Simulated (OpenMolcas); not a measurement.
**A workflow on NOF (nitrosyl fluoride)**

Wanted: a single-point energy (UHF/STO-3G), then a single-point energy (CASSCF(4,4)/STO-3G), then the energy (CASPT2(4,4)/STO-3G), then a single-point energy (SC-NEVPT2(4,4)/STO-3G), then a single-point energy (MRCI(4,4)/STO-3G) of NOF (nitrosyl fluoride). 

The calculation is run with OpenMolcas 26.06.

3 further runs of the same task are left out: 3 that didn't finish.

## Step 1: Starting point

The species is NOF (3 atoms), meant as a singlet with charge 0. SMILES: `O=NF`. The N2–F3 distance was set to 2.225 Å, away from the relaxed value. At this shape a bond of the SMILES string is far longer than usual.

Bond lengths: O1–N2 1.127 Å. A long bond or contact: N2–F3 2.225 Å.

## Step 2: A single-point energy at UHF/STO-3G (run 1)

The input, step1.input:

```
* FNO Hartree-Fock
>>> EXPORT MOLCAS_PRINT=2
&GATEWAY
BasLib
$CurrDir
Coord
3
angstrom
O        1.451469      -0.118096       0.787025
N        0.732049      -0.843606       0.312195
F       -1.017290       0.239580      -0.534650
Basis
STO-3G
Group
NoSym
&SEWARD
&SCF
UHF
Scramble
0.25
PrOrbitals
1 1
```

The basis set STO-3G is read from a file made from the Basis Set Exchange's data (not shown).

Launch:

```
$ export MOLCAS_MEM=1860
$ pymolcas step1.input > step1.log
```

The log of the run, shortened:

```text
--- Start Module: gateway ---
[...]
--- Stop Module: gateway /rc=_RC_ALL_IS_WELL_ ---
--- Start Module: seward ---
[...]
      Basis functions           15
--- Stop Module: seward /rc=_RC_ALL_IS_WELL_ ---
[...]
--- Start Module: scf ---
[...]
       Convergence after  43 Iterations
[...]
::    Total SCF energy                               -225.5075357382
[...]
      Total spin, S                                     0.6513264915
[...]
      Total electronic charge=   24.000000
      Total            charge=   -0.000000
[...]
      Dipole Moment (debye):
      Origin of the operator (angstrom)=    0.2886   -0.1868    0.1388
                   X=  2.2033E-01               Y=  1.3891E-01               Z=  1.3641E-01           Total=  2.9403E-01
      Quadrupole Moment (debye*angstrom):
[...]
--- Stop Module: scf /rc=_RC_ALL_IS_WELL_ ---
[...]
```

Run time: 4.5 s. Hardware: 1 thread of Arm Neoverse N1, shared host; peak memory 0.37 GiB.

## Step 3: The energy at CASSCF(4,4)/STO-3G (run 2)

The input, step2.inp:

```
* FNO CASSCF
>>> EXPORT MOLCAS_PRINT=2

&GATEWAY
  BASLIB=$CurrDir
  COORD
  3
  angstrom
  O        1.451469      -0.118096       0.787025
  N        0.732049      -0.843606       0.312195
  F       -1.017290       0.239580      -0.534650
  BASIS=STO-3G
  GROUP=NoSym

&SEWARD

&RASSCF
  FILEORB=$CurrDir/step1.UnaOrb
  SPIN=1
  NACTEL=4 0 0
  INACTIVE=10
  RAS2=4
  ORBLISTING=Nothing
  ORBAPPEAR=Compact
```

The basis set STO-3G is read from a file made from the Basis Set Exchange's data (not shown).

Launch:

```
$ export MOLCAS_MEM=1860
$ pymolcas step2.inp > step2.log
```

The log of the run, shortened:

```text
--- Start Module: gateway ---
[...]
--- Stop Module: gateway /rc=_RC_ALL_IS_WELL_ ---
--- Start Module: seward ---
[...]
      Basis functions           15
--- Stop Module: seward /rc=_RC_ALL_IS_WELL_ ---
[...]
--- Start Module: rasscf ---
[...]
      Number of active orbitals                  4
[...]
      Spin quantum number                      0.0
[...]
      Active orbitals                            4
[...]
      Number of CSFs                            20
[...]
      Number of root(s) required                 1
[...]
      Convergence after 15 iterations
[...]
      printout of CI-coefficients larger than  0.05 for root  1
      energy=    -225.559220
      conf/sym  1111     Coeff  Weight
             1  2200  -0.79249 0.62803
             6  2020   0.56582 0.32016
            14  0202   0.18294 0.03347
            20  0022  -0.12951 0.01677
      Natural orbitals and occupation numbers for root  1
      sym 1:   1.897953   1.324556   0.675440   0.102050
      ************************************************************************************************************************
      *                                                    Final results                                                     *
[...]
::    RASSCF root number  1 Total energy:   -225.55921987
[...]
      Total electronic charge=   24.000000
      Total            charge=   -0.000000
[...]
      Dipole Moment (debye):
      Origin of the operator (angstrom)=    0.2886   -0.1868    0.1388
                   X=  3.6330E-01               Y=  2.3681E-01               Z=  2.2578E-01           Total=  4.8892E-01
      Quadrupole Moment (debye*angstrom):
[...]
--- Stop Module: rasscf /rc=_RC_ALL_IS_WELL_ ---
[...]
```

It took 3.3 s on 1 thread of Arm Neoverse N1, shared host; peak memory 0.37 GiB.

## Step 4: A single-point energy at CASPT2(4,4)/STO-3G (run 3)

The input, step3.input:

```
* FNO CASPT2

&GATEWAY
  BASLIB
  $CurrDir
  COORD
  3
  angstrom
  O        1.451469      -0.118096       0.787025
  N        0.732049      -0.843606       0.312195
  F       -1.017290       0.239580      -0.534650
  BASIS
  STO-3G
  GROUP
  NoSym

&SEWARD

&RASSCF
  FILEORB
  $CurrDir/step2.RasOrb
  SPIN
  1
  NACTEL
  4 0 0
  INACTIVE
  10
  RAS2
  4
  ORBLISTING
  Nothing
  ORBAPPEAR
  Compact

&CASPT2
  IMAGINARY
  0.1
  FROZEN
  3
```

The basis set STO-3G is read from a file made from the Basis Set Exchange's data (not shown).

Launch:

```
$ export MOLCAS_MEM=1860
$ pymolcas step3.input > step3.log
```

The log of the run:

```text
--- Start Module: gateway ---

                                              &GATEWAY

                       available to each process: 1.9 GB of memory, 1 thread

 Basis Set     1 Label: O.STO-3G
 Basis set is read from library:.
 basistype.tbl is not found

 Basis Set     2 Label: N.STO-3G
 Basis set is read from library:.
 basistype.tbl is not found

 Basis Set     3 Label: F.STO-3G
 Basis set is read from library:.
 basistype.tbl is not found

++    Symmetry information:
      ---------------------

                    Character Table for C1

                             E
                    a        1  x, y, xy, Rz, z, xz, Ry, yz, Rx, I
--

++    Basis set information:
      ----------------------

      Basis set label: O.STO-3G.........

      Electronic valence basis set:
      ------------------
      Associated Effective Charge   8.000000 au
      Associated Actual Charge      8.000000 au
      Nuclear Model: Point charge

      Shell  nPrim  nBasis  Cartesian Spherical Contaminant
         s       6       2        X
         p       3       1        X

      Basis set label: N.STO-3G.........

      Electronic valence basis set:
      ------------------
      Associated Effective Charge   7.000000 au
      Associated Actual Charge      7.000000 au
      Nuclear Model: Point charge

      Shell  nPrim  nBasis  Cartesian Spherical Contaminant
         s       6       2        X
         p       3       1        X

      Basis set label: F.STO-3G.........

      Electronic valence basis set:
      ------------------
      Associated Effective Charge   9.000000 au
      Associated Actual Charge      9.000000 au
      Nuclear Model: Point charge

      Shell  nPrim  nBasis  Cartesian Spherical Contaminant
         s       6       2        X
         p       3       1        X
--

++    Molecular structure info:
      -------------------------

                    ************************************************
                    **** Cartesian Coordinates / bohr, angstrom ****
                    ************************************************

     Center  Label                x              y              z                     x              y              z
        1      O1               2.742879      -0.223169       1.487262              1.451469      -0.118096       0.787025
        2      N2               1.383372      -1.594184       0.589963              0.732049      -0.843606       0.312195
        3      F3              -1.922399       0.452741      -1.010342             -1.017290       0.239580      -0.534650

                    ***************************************
                    *    InterNuclear Distances / bohr    *
                    ***************************************

               1 O1            2 N2            3 F3
    1 O1       0.000000
    2 N2       2.129105        0.000000
    3 F3       5.334763        4.204641        0.000000

                    *******************************************
                    *    InterNuclear Distances / angstrom    *
                    *******************************************

               1 O1            2 N2            3 F3
    1 O1       0.000000
    2 N2       1.126674        0.000000
    3 F3       2.823035        2.225000        0.000000
--

            Nuclear Potential Energy             54.78196229 au

--- Stop Module: gateway /rc=_RC_ALL_IS_WELL_ ---

--- Start Module: seward ---

                                              &SEWARD

                       available to each process: 1.9 GB of memory, 1 thread

               SEWARD will generate:
                  Multipole Moment integrals up to order  2
                  Kinetic Energy integrals
                  Nuclear Attraction integrals (point charge)
                  One-Electron Hamiltonian integrals
                  Velocity integrals
                  Orbital angular momentum around (  0.5454  -0.3529   0.2624 )
                  Velocity quadrupole around (  0.5454  -0.3529   0.2624 )
                  Two-Electron Repulsion integrals

                   Integrals are discarded if absolute value <: 1.00E-14
                   Integral cutoff threshold is set to       <: 1.00E-16

            Nuclear Potential Energy             54.78196229 au

      Basis set specifications :
      Symmetry species         a
      Basis functions           15

--- Stop Module: seward /rc=_RC_ALL_IS_WELL_ ---
--- Module seward spent 1 second ---

--- Start Module: rasscf ---

                                              &RASSCF

                       available to each process: 1.9 GB of memory, 1 thread

      Header of the ONEINT file:
      --------------------------

      OrdInt status: non-squared

      Cartesian coordinates in angstrom:
      -----------------------------------------------------
      No.  Label        X            Y            Z
      -----------------------------------------------------
       1   O1         1.45146900  -0.11809600   0.78702500
       2   N2         0.73204900  -0.84360600   0.31219500
       3   F3        -1.01729000   0.23958000  -0.53465000
      -----------------------------------------------------
      Nuclear repulsion energy =   54.78196229

++    Wave function specifications:
      -----------------------------

      Number of closed shell electrons          20
      Number of electrons in active shells       4
      Max number of holes in RAS1 space          0
      Max nr of electrons in RAS3 space          0
      Number of inactive orbitals               10
      Number of active orbitals                  4
      Number of secondary orbitals               1
      Spin quantum number                      0.0
      State symmetry                             1
--

++    Orbital specifications:
      -----------------------

      Symmetry species                           1
                                                 a
      Frozen orbitals                            0
      Inactive orbitals                         10
      Active orbitals                            4
      RAS1 orbitals                              0
      RAS2 orbitals                              4
      RAS3 orbitals                              0
      Secondary orbitals                         1
      Deleted orbitals                           0
      Number of basis functions                 15
--

++    CI expansion specifications:
      ----------------------------

      Number of CSFs                            20
      Number of spin combinations               21
      Number of determinants                    36
      Number of root(s) required                 1
      Root chosen for geometry opt.              1
      CI root used                               1

      highest root included in the CI            1
      max. size of the explicit Hamiltonian     20
--

++    Optimization specifications:
      ----------------------------

      RASSCF algorithm: Conventional
      Maximum number of macro iterations       200
      Maximum number of SX iterations          100
      Threshold for RASSCF energy            1.000E-08
      Threshold for max MO rotation          1.000E-01
      Threshold for max BLB element          1.000E-04
      Level shift parameter                  5.000E-01
      Make Quasi-Newton update
--

      The MO-coefficients are taken from the file:
      step2.RasOrb
      Title: RASSCF average (pseudo-natural) orbitals

      Total molecular charge    0.00

      ************************************************************************************************************************
      *                                            Wave function control section                                             *
      ************************************************************************************************************************

                                         RASSCF iterations: Energy and convergence statistics
                                         ----------------------------------------------------

          iter iter root      energy       change     param      element    value   shift minimum  type update hh:mm:ss
 Nr of preliminary CI iterations:   1
        1   1    3    1  -225.55921987    0.00E+00  -5.23E-06    4  15 1  2.17E-05   0.11   0.00    SX    NO    0:00:00
        2   1    3    1  -225.55921987   -2.41E-10   3.56E-06    4  15 1  3.46E-06   0.11   0.00    SX    NO    0:00:00
        3   1    3    1  -225.55921987   -4.52E-11   3.36E-06    8  15 1  3.10E-06   0.11   0.00    SX    NO    0:00:00
        4   1    3    1  -225.55921987   -2.70E-11   3.18E-06    7  14 1 -9.93E-07   0.11   0.00    SX    NO    0:00:00
      Convergence after  4 iterations
        5   1    3    1  -225.55921987   -1.54E-11   3.18E-06    9  13 1 -9.48E-07   0.11   0.00    SX    NO    0:00:00

      ************************************************************************************************************************
                                                      Wave function printout:
                       occupation of active orbitals, and spin coupling of open shells (u,d: Spin up or down)
      ************************************************************************************************************************

      Note: transformation to natural orbitals
      has been made, which may change the order of the CSFs.

      printout of CI-coefficients larger than  0.05 for root  1
      energy=    -225.559220
      conf/sym  1111     Coeff  Weight
             1  2200  -0.79249 0.62803
             6  2020   0.56582 0.32016
            14  0202   0.18294 0.03347
            20  0022  -0.12951 0.01677

      Natural orbitals and occupation numbers for root  1
      sym 1:   1.897953   1.324558   0.675439   0.102050

      ************************************************************************************************************************
      *                                                    Final results                                                     *
      ************************************************************************************************************************

++    Final optimization conditions:
      ------------------------------

      Average CI energy                            -225.55921987
      RASSCF energy for state  1                   -225.55921987
      Super-CI energy                                -0.00000000
      RASSCF energy change                           -0.00000000
      Max change in MO coefficients               2.417E-06
      Max non-diagonal density matrix element     3.185E-06
      Maximum BLB matrix element                 -9.483E-07
      (orbital pair   9,  13 in symmetry   1)
      Norm of electronic gradient            2.050E-06
--

      Final state energy(ies):
      ------------------------

::    RASSCF root number  1 Total energy:   -225.55921987
      Von Neumann Entropy (Root   1) =  1.21336

      Mulliken population analysis for root number:  1
      -----------------------------------------------

++    Molecular charges:
      ------------------

      Mulliken charges per centre
      ---------------------------

                O1      N2      F3
      Total    8.0315  6.9583  9.0102

      N-E     -0.0315  0.0417 -0.0102

      Total electronic charge=   24.000000

      Total            charge=   -0.000000
--

      Expectation values of various properties for root number:  1
      -----------------------------------------------------------

++    Molecular properties:
      ---------------------

      Charge (e):
                      =   -0.0000
      Dipole Moment (debye):
      Origin of the operator (angstrom)=    0.2886   -0.1868    0.1388
                   X=  3.6328E-01               Y=  2.3682E-01               Z=  2.2577E-01           Total=  4.8890E-01
      Quadrupole Moment (debye*angstrom):
      Origin of the operator (angstrom)=    0.2886   -0.1868    0.1388
                  XX= -1.2957E+01              XY= -7.1374E-01              XZ= -4.4049E-01              YY= -1.3877E+01
                  YZ= -5.6398E-01              ZZ= -1.2601E+01
      In traceless form (debye*angstrom)
                  XX=  2.8204E-01              XY= -1.0706E+00              XZ= -6.6073E-01              YY= -1.0976E+00
                  YZ= -8.4597E-01              ZZ=  8.1560E-01
--

      Average orbitals are written to the RASORB file
      Natural orbitals for root   1 are written to the RASORB.1 file
      Spin density orbitals for root   1 are written to the SPDORB.1 file

--- Stop Module: rasscf /rc=_RC_ALL_IS_WELL_ ---

--- Start Module: caspt2 ---

                                              &CASPT2

                       available to each process: 1.9 GB of memory, 1 thread

 ###############################################################################
 ###    WARNING: User changed nr of frozen orbitals.                         ###
 ###############################################################################

++    Wave function specifications:
      -----------------------------

      Number of closed shell electrons          14
      Number of electrons in active shells       4
      Max number of holes in RAS1 space          0
      Max number of electrons in RAS3 space      0
      Number of inactive orbitals                7
      Number of active orbitals                  4
      Number of secondary orbitals               1
      Spin quantum number                      0.0
      State symmetry                             1
      Number of CSFs                            20
      Number of CASSCF root(s) available         1
      CASPT2 state passed to geometry opt.       1
      A file JOBMIX will be created
      This is a CASSCF or RASSCF reference function
--

++    Orbital specifications:
      -----------------------

      Symmetry species                           1
                                                 a
      Frozen orbitals                            3
      Inactive orbitals                          7
      Active orbitals                            4
      Secondary orbitals                         1
      Deleted orbitals                           0
      Number of basis functions                 15
--

++    CASPT2 specifications:
      ----------------------

      Type of calculation                        SS-CASPT2
      Fock operator                              state-specific
      IPEA shift                                 0.25
      Real shift                                 0.00
      Imaginary shift                            0.10
      The input orbitals will be transformed to quasi-canonical
--

--------------------------------------------------------------------------------
 Estimated memory requirements:
  POLY3 :                   250840
  RHS:                      253264
  SIGMA :                   251792
  PRPCTL:                        0
 Available workspace:    232490254

++ CASPT2 computation for group   1

********************************************************************************
 Multi-State initialization phase begins for group   1
--------------------------------------------------------------------------------
********************************************************************************
 Compute H0 matrices for state    1
--------------------------------------------------------------------------------
--------------------------------------------------------------------------------
 H0 matrices have been computed.

********************************************************************************
  CASPT2 EQUATION SOLUTION
--------------------------------------------------------------------------------
 Invalid disk address                    -8
 I/O error in DaFile_checkarg
 Unit =                    45

--- Stop Module: caspt2 /rc=-6 ---

.########################.
.# Non-zero return code #.
.########################.

    Timing: Wall=2.55 User=1.62 System=0.45
```

It took 2.9 s on 1 thread of Arm Neoverse N1, shared host; peak memory 0.37 GiB.

The run ended with an error.

(Part 1 of 2 ends here.)
